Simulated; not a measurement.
`CCC#CCC` → `CC#CCC` + `[CH2]` (triplet)  (formal loss of a carbene)

Gas-phase electronic energies from the program, PBE0-D4/def2-TZVP geometries. CCSD(T)/CBS adds triple-zeta CCSD(T) − MP2 to the extrapolated MP2 energy (def2 sets, frozen cores). This one scheme is used for every species. DFT in def2-TZVPP. Triplets are unrestricted, without spin–orbit coupling.

CCSD(T)/CBS gives +4.51 eV.

(1) Another level gave +4.40 eV. Which?
A. HF/def2-TZVPP
B. CCSD/def2-TZVPP
C. BLYP-D4/def2-TZVPP
D. r2SCAN0-D4/def2-TZVPP

Largest T1 diagnostic among the species: 0.011.

Results:

(1) C. BLYP-D4 4.40, CCSD/def2-TZVPP 4.28, r2SCAN0-D4 4.21, HF/def2-TZVPP 2.99 eV.

The D4 term adds +0.10 eV with B3LYP and +0.05 eV with PBE0; it sums over pairs of atoms, weighted by their polarisabilities, and B3LYP, whose exchange is more repulsive, gets the larger term. In def2-TZVPP, CCSD(T) changes the Hartree–Fock value by +1.40 eV (the triples alone add +0.11 eV) and MP2 changes it by +1.54 eV. From r2SCAN to r2SCAN0 (25 % exact exchange), in def2-TZVPP and without D4, ΔE moves by −0.04 eV.

B3LYP here is the variant with VWN-RPA as its local correlation; programs differ in this.

CCSD(T)/CBS has its own doubt, a few kJ/mol and more with outer-core shells, so smaller differences from it don't rank the levels.

Wall times of runs on species here: PBE0-D4/def2-TZVP vibrational analysis (3 runs), 1.9 s to 3.6 min each. They ran on 2 to 4 threads of AMD EPYC 7R13 or Intel Xeon Platinum 8488C, plus one NVIDIA H100 GPU for one of the runs. Shared hosts and GPUs; development build.
